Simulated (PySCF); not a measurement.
## How does the HOMO–LUMO gap change from KT3/pcSseg-2 to PBE0/pcSseg-2?

All runs: PySCF with density fitting, gas phase, non-relativistic, closed shells, each molecule at its own PBE0-D3(BJ)/def2-TZVP geometry. Shieldings use GIAOs. KT3: no exact exchange; PBE0: 25 % exact exchange.

HOMO–LUMO gap (eV):

```json
{"molecule": "C=CC(N)=O", "KT3/pcSseg-2": "4.00", "PBE0/pcSseg-2": "6.37"}
{"molecule": "COc1ccncc1", "KT3/pcSseg-2": "4.72", "PBE0/pcSseg-2": "6.80"}
{"molecule": "C[C@H](O)C#N", "KT3/pcSseg-2": "6.35", "PBE0/pcSseg-2": "8.87"}
{"molecule": "[CH]Cl", "KT3/pcSseg-2": "1.50", "PBE0/pcSseg-2": "3.75"}
{"molecule": "CSc1ccsc1", "KT3/pcSseg-2": "3.81", "PBE0/pcSseg-2": "5.57"}
{"molecule": "ONc1ccccc1", "KT3/pcSseg-2": "4.12", "PBE0/pcSseg-2": "5.97"}
{"molecule": "CSc1cccs1", "KT3/pcSseg-2": "3.69", "PBE0/pcSseg-2": "5.44"}
{"molecule": "CCCC(=O)Cl", "KT3/pcSseg-2": "5.14", "PBE0/pcSseg-2": "?"}
{"molecule": "CC(C)C(=O)Cl", "KT3/pcSseg-2": "5.04", "PBE0/pcSseg-2": "7.43"}
```

**Question.** What should PBE0/pcSseg-2 give for `CCCC(=O)Cl`?

**Answer.** The functional change moves the other 8 molecules by +2.12 eV on average (standard deviation 0.31), which puts `CCCC(=O)Cl` at 5.14 + 2.12 = 7.26 eV. A straight line through the pairs, y = 1.076x + 1.80, gives 7.34 eV. The run gave 7.55 eV: the mean change misses by 0.29, the line by 0.21 eV.

**Question.** Which of the two rules would one have trusted beforehand?

**Answer.** Leaving out each listed molecule in turn and predicting it from the rest, the mean change misses by 0.299 eV on average and the line by 0.392; so the mean change, and for `CCCC(=O)Cl` it wasn't the closer one.

**Question.** Is the change the same for all, and does it alter the order of the molecules?

**Answer.** Among the 8 molecules with both values given it runs from +1.75 eV for `CSc1cccs1` to +2.52 eV for `C[C@H](O)C#N`; `CCCC(=O)Cl` moves by +2.41 eV, inside this range. The change is of one sign for all of them. Of the 28 pairs among the 8, 1 changes order, the widest-spaced at KT3/pcSseg-2 being `ONc1ccccc1` and `C=CC(N)=O`, 0.12 eV apart there.

Neither level serves as a reference here, and other classes of molecule may behave otherwise.

Wall-clock times with 3 to 15 atoms in the input: PBE0/pcSseg-2 NMR shielding (9 runs), 2.8 s to 2.3 min each; KT3/pcSseg-2 NMR shielding (9 runs), 2 s to 2.2 min each. They ran on 1 to 2 threads of various AMD EPYC, Arm Neoverse and Intel Xeon processors. This isn't a like-for-like benchmark. The hosts were shared with other jobs.
